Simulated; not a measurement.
Basis-set extrapolation for C3H7F, SMILES `CCCF` (PBE0-D4/def2-TZVP geometry, frozen core). Multiplicity 1, RHF reference.

```
                      def2-TZVPP   def2-QZVPP
                 HF  -217.206722  -217.216799
    MP2 correlation    -0.778038    -0.835741
CCSD(T) correlation    -0.843678      not run
```

Energies in hartree. Use E(X) = E(∞) + A·exp(−7.88·√X) for Hartree–Fock and E(X) = E(∞) + B·X^(−2.97) for correlation, with X = 3 and 4, and add CCSD(T) minus MP2 of the smaller set to the MP2 limit.

What is the CCSD(T) energy at the basis-set limit?

HF limit: -217.216799 + (-0.010077) × 0.13774 = -217.21819. MP2 limit: -0.835741 + (-0.057703) × 0.74074 = -0.87848. Higher-order term: -0.843678 − (-0.778038) = -0.06564. Total: -218.16231 hartree, 293.8 kJ/mol below CCSD(T)/def2-TZVPP.

Wall times of runs on this molecule (11 atoms): PBE0-D4/def2-TZVPP single point, 1.7 s; PBE0-D4/def2-TZVP vibrational analysis, 71 s. They ran on 4 threads of Intel Xeon Platinum 8175M. The hosts were shared with other jobs. The program was a development build.
